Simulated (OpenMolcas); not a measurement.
# FNO-MP2/def-SVP (RICD fitting, electric field -0.02 a.u., field axis y, virtual fraction 0.8) run of C2H2ClN (SMILES ClC1=CN1)

Aim: the energy change on altering one bond length of C2H2ClN at FNO-MP2/def-SVP (RICD fitting, electric field -0.02 a.u., field axis y, virtual fraction 0.8), from 2 runs. 

The calculation is run with OpenMolcas 26.06.

5 further runs of the same task are left out: 2 that didn't finish, 3 set aside as unsound or not needed.

### Step 1. The molecule

C2H2ClN has 6 atoms, charge 0, and is taken as a singlet. As SMILES, `ClC1=CN1`. The shape is that of a PBE0-D4/def2-TZVP optimisation.

Bond lengths: Cl1–C2 1.663 Å, C2–C3 1.270 Å, C2–N4 1.461 Å, C3–N4 1.544 Å, C3–H5 1.072 Å, N4–H6 1.025 Å. Angles: Cl1–C2–C3 154.1°, Cl1–C2–N4 137.1°, C3–C2–N4 68.4°, C2–C3–N4 61.7°, C2–N4–C3 49.9°, C2–C3–H5 158.9°, N4–C3–H5 137.7°, C2–N4–H6 107.8°, C3–N4–H6 107.7°.

### Step 2. The energy at FNO-MP2/def-SVP (RICD fitting, electric field -0.02 a.u., field axis y, virtual fraction 0.8)

The input, run.inp:

```
* C2H2ClN FNO-MP2
>>> EXPORT MOLCAS_PRINT=2
&gateway
coord
6
bohr
Cl     0.14380816     4.14435836     1.09093889
C      0.09297453     1.07430930     0.42518838
C      0.94070566    -1.16917355     0.51872982
N     -1.69338358    -0.73321374    -0.65592394
H      2.07548620    -2.73821315     1.11418252
H     -1.47984453    -0.69919867    -2.58042102
basis=def-SVP
group=NoSym
ricd
acd
&seward
&ffpt
dipole
Y 0.02
&scf
prorbitals=1 2
&mbpt2
fnomp2=0.8
domp2
frozen=8
```

Launch:

```
$ export MOLCAS_MEM=1860
$ pymolcas run.inp > run.log
```

Output:

```text
--- Start Module: gateway ---
[...]
--- Stop Module: gateway /rc=_RC_ALL_IS_WELL_ ---
[...]
      Basis functions           70
[...]
--- Start Module: scf ---
[...]
       Convergence after  13 Iterations
[...]
::    Total SCF energy                               -590.4528038562
[...]
      Total spin, S                                     0.0000000000
[...]
      Total electronic charge=   38.000000
      Total            charge=   -0.000000
[...]
      Dipole Moment (debye):
      Origin of the operator (angstrom)=   -0.0401    0.9178    0.2739
                   X=  2.1260E+00               Y= -2.5964E+00               Z= -7.0760E-01           Total=  3.4296E+00
      Quadrupole Moment (debye*angstrom):
[...]
--- Stop Module: scf /rc=_RC_ALL_IS_WELL_ ---
[...]
--- Start Module: mbpt2 ---
[...]
WARNING!
Default frozen orbitals as non valence orbitals is overwritten by user input.
Default values:   8
[...]
       Reference weight ( Cref**2 )         =        0.83565
::    Total MBPT2 energy                             -590.9992326965
[...]
--- Stop Module: mbpt2 /rc=_RC_ALL_IS_WELL_ ---
[...]
```

It took 2.2 s on 1 thread of Arm Neoverse V2, shared host.

### Step 3. The distorted shape, same level

The input, run.inp:

```
&GATEWAY
 Coord
 6
 bohr
 Cl     0.25733157     3.98739204     1.15050873
 C      0.20649793     0.91734298     0.48475821
 C      1.05422907    -1.32613987     0.57829966
 N     -1.57986017    -0.89018006    -0.59635410
 H      2.07548620    -2.73821315     1.11418252
 H     -1.36632112    -0.85616499    -2.52085119
 Basis
 def-SVP
 Group
 NoSym
 RICD
 aCD

&SEWARD

&FFPT
 Dipole
 Y 0.02

&SCF
 PrOrbitals
 1 2

&MBPT2
 FNOMP2
 0.8
 DoMP2
 Frozen
 8
```

Launch:

```
$ export MOLCAS_MEM=1860
$ pymolcas run.inp > run.log
```

Output:

```text
--- Start Module: gateway ---
[...]
--- Stop Module: gateway /rc=_RC_ALL_IS_WELL_ ---
[...]
      Basis functions           70
[...]
--- Start Module: scf ---
[...]
       Convergence after  13 Iterations
[...]
::    Total SCF energy                               -590.4412195438
[...]
      Total spin, S                                     0.0000000000
[...]
      Total electronic charge=   38.000000
      Total            charge=   -0.000000
[...]
      Dipole Moment (debye):
      Origin of the operator (angstrom)=    0.0192    0.8358    0.3050
                   X=  2.0524E+00               Y= -2.4593E+00               Z= -7.4923E-01           Total=  3.2897E+00
      Quadrupole Moment (debye*angstrom):
[...]
--- Stop Module: scf /rc=_RC_ALL_IS_WELL_ ---
[...]
--- Start Module: mbpt2 ---
[...]
WARNING!
Default frozen orbitals as non valence orbitals is overwritten by user input.
Default values:   8
[...]
       Reference weight ( Cref**2 )         =        0.83677
::    Total MBPT2 energy                             -590.9860700868
[...]
--- Stop Module: mbpt2 /rc=_RC_ALL_IS_WELL_ ---
[...]
```

Wall time 2.2 s (1 thread of Arm Neoverse V2, shared host).

### Step 4. What came out

Level: FNO-MP2/def-SVP (RICD fitting, electric field -0.02 a.u., field axis y, virtual fraction 0.8), 8 core orbitals frozen.

| quantity | value |
| --- | --- |
| first shape: total energy | -590.99923 Eh |
| first shape: dipole moment (mean-field density) | 3.43 D |
| first shape: HOMO–LUMO gap (Hartree–Fock orbitals) | 13.08 eV |
| first shape: correlation energy (8 core orbitals frozen) | -546.4 mEh |
| distorted shape: total energy | -590.98607 Eh |
| distorted shape: dipole moment (mean-field density) | 3.29 D |
| distorted shape: HOMO–LUMO gap (Hartree–Fock orbitals) | 13.07 eV |
| distorted shape: correlation energy (8 core orbitals frozen) | -544.9 mEh |
| energy change with the C3–H5 bond shortened from 1.072 to 0.965 Å | 0.358 eV |

What this shows: With the C3–H5 bond shortened from 1.072 to 0.965 Å the energy rises by 0.36 eV (8.3 kcal/mol). The first shape isn't relaxed at this level, so the change isn't measured from a minimum. Mulliken charges (distorted shape) of the mean-field density run from -0.32 on N4 to +0.30 on C2.
